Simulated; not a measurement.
Breaking the C1–H3 bond in C2H4 (SMILES C=C) (multiplicity 1 held, fragments rigid). Energies count from the point at 1.083 Å.
Geometry at that point (charge 0, multiplicity 1):
```xyz
6

C     -0.66203    -0.00498    -0.01849
C      0.66203     0.00498     0.01849
H     -1.23919     0.91177    -0.00780
H     -1.22385    -0.93029    -0.06098
H      1.23919    -0.91177     0.00780
H      1.22385     0.93029     0.06098
```

Signs of static correlation in cc-pVTZ, with CASSCF(2,2), from runs.

```csv
R (Å),T1 of restricted CCSD,⟨S²⟩ of UHF,largest double amplitude of restricted CCSD,weight of the CASSCF reference in MRCISD,CASSCF natural occupations
0.867,0.011,0.000,0.118,0.903,1.99 0.01
0.975,0.011,0.000,0.117,0.903,1.99 0.01
1.083,0.011,0.000,0.117,0.903,1.98 0.02
1.192,0.011,0.000,0.117,0.902,1.98 0.02
1.300,0.011,0.000,0.117,0.902,1.97 0.03
1.463,0.012,0.000,0.117,0.901,1.95 0.05
1.625,0.013,___,0.117,0.901,1.91 0.09
1.896,0.018,0.752,0.185,0.900,1.83 0.17
2.167,0.025,1.018,0.285,0.900,1.71 0.29
2.492,0.037,1.150,0.414,0.900,1.53 0.47
2.925,___,1.209,0.581,0.901,1.31 0.69
3.467,0.070,1.227,0.744,0.901,1.15 0.85
```

**Question.** Fill in the missing entries.

**Answer.** 
- 1.625, ⟨S²⟩ of UHF: 0.150
- 2.925, T1 of restricted CCSD: 0.054

Doubts at one or more of the structures used: a restricted determinant that unrestricted orbitals would lower (R-CCSD(T)/cc-pVTZ); other coupled-cluster roots lie near (R-CCSD(T)/cc-pVTZ); T1 above 0.05 (R-CCSD(T)/cc-pVTZ, U-CCSD(T)/cc-pVTZ); a spin-contaminated determinant (U-CCSD(T)/cc-pVTZ); the program's own flag: large difference (U-CCSD(T)/cc-pVTZ).
